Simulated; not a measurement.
Cost and result for the atomization energy of `O/C=N/CF` (9 atoms, 8 bonds).

Z-matrix (Å, degrees):
```
C
F 1 1.390
N 1 1.410 2 114.3
H 1 1.094 2 106.9 3 -121.4
H 1 1.094 2 106.9 3 121.4
C 3 1.256 1 120.9 2 0.0
O 6 1.336 3 122.1 1 180.0
H 6 1.088 3 126.1 1 -0.0
H 7 0.967 6 107.1 3 -0.0
```

The species carries charge 0 and has multiplicity 1. All single points use the PBE0-D4/def2-TZVP geometry. It is one conformer, not always the lowest. Program: an electronic-structure code. All runs use 2 threads of an Arm Neoverse V1 on a shared host. Times are those of one run each, without the atoms' runs, and a repeat can differ threefold. Electronic energies, without spin–orbit coupling; frozen cores. CCSD(T)/CBS adds CCSD(T) − MP2 in def2-TZVPP to the MP2 limit, and its time is that of the two runs behind it. T1 = 0.013. B3LYP takes the VWN-RPA correlation (the form of Gaussian; ORCA's B3LYP/G). HSE06 is the plane-wave form, built on full-range PBE exchange.

CCSD(T)/CBS is a level of theory with its own doubt, some kJ/mol a heavy atom from the limit and from the frozen cores, so smaller differences don't rank the functionals.

```csv
level,functions,wall time,atomization (kcal/mol),difference from CCSD(T)/CBS,per bond
LDA (SPW92)/def2-TZVPP,211,1.4 s,1019.6,162.9,20.4
BHLYP-D4/def2-TZVPP,211,3.2 s,817.8,-38.9,-4.9
HSE06-D4/def2-TZVPP,211,3.3 s,864.7,8.0,1.0
CAM-B3LYP-D4/def2-TZVPP,211,3.6 s,865.3,8.6,1.1
B3LYP-D4/def2-TZVPP (with forces),211,4.1 s,860.0,3.3,0.4
r2SCAN-D4/def2-TZVPP (with forces),211,5.5 s,860.4,3.7,0.5
r2SCANh-D4/def2-TZVPP,211,5.5 s,850.7,-6.0,-0.8
CCSD(T)/def2-SVP,90,5.5 s,809.2,-47.5,-5.9
PBE-QIDH/def2-TZVPP,211,6.5 s,849.8,-6.9,-0.9
ωB97X-V/def2-TZVPP,211,9 s,861.1,4.4,0.5
MP2/def2-QZVPP,405,23 s,870.6,13.9,1.7
CCSD(T)/def2-TZVPP,211,2.3 min,830.9,-25.8,-3.2
CCSD(T)/CBS(def2),–,2.7 min,856.7,0.0,0.0
```

At CCSD(T), def2-SVP lies −47.5 kcal/mol from the extrapolated value and def2-TZVPP −25.8 kcal/mol: correlation converges slowly with the basis, and small sets miss more of it in the bonded molecule than in its fragments. From BLYP to BHLYP (50 % exact exchange), in def2-TZVPP and without D4, the atomization energy moves by −47.6 kcal/mol: exact exchange takes away binding that semilocal exchange gives to molecules. The D4 term adds +4.8 kcal/mol with B3LYP and +2.5 kcal/mol with PBE0; it sums over pairs of atoms, weighted by their polarisabilities, and B3LYP, whose exchange is more repulsive, gets the larger term.
